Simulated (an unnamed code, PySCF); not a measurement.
Dimer: CH4O (SMILES CO) (first 6 atoms) with CH4O (SMILES CO); geometry from B3LYP-D3(BJ)/def2-TZVP, rigid monomers moved along the line of their centres of mass till O2···H12 is 2.62 Å.
(charge 0, multiplicity 1):
```tsv
atom	x (Å)	y (Å)	z (Å)
C	0.6797	0.1544	-0.0606
O	-0.5137	0.2117	0.7240
H	1.0178	-0.8747	-0.2069
H	1.4433	0.6947	0.4946
H	0.5400	0.6363	-1.0319
H	-1.2129	-0.2705	0.2708
C	0.5718	0.0654	4.9009
O	0.4706	-0.9705	3.9431
H	1.1704	0.9109	4.5393
H	1.0657	-0.3476	5.7809
H	-0.4102	0.4461	5.2071
H	0.0454	-0.6124	3.1473
```

Monomers are frozen at their geometry in the pair; levels with a basis set take the counterpoise correction. Rows marked so take none.

Frozen-core correlation. Rows in 6-31G* carry no dispersion term and start afresh at each structure (6-31G* with six Cartesian d functions).

The values were computed with the unnamed code (Gaussian orbitals); PySCF for 6-31G* rows, the dispersion terms.

```csv
level,interaction energy (kJ/mol)
HF/6-31G*,-13.3
r2SCAN-D3(BJ)/def2-TZVPPD,-14.2
B3LYP/6-31G*,-13.2
B3LYP-D4/def2-TZVPPD,-14.3
PBE0/def2-TZVPPD,-12.6
PBE0-D3(BJ)/def2-TZVPPD,-14.6
M06-2X/6-31G* (no counterpoise),-18.2
SCS-MP2/aug-cc-pVDZ,-13.0
CCSD(T)/aug-cc-pVDZ,…
```

What belongs in the gaps?


- CCSD(T)/aug-cc-pVDZ, interaction energy (kJ/mol): -13.8

The unnamed code is an electronic-structure program.
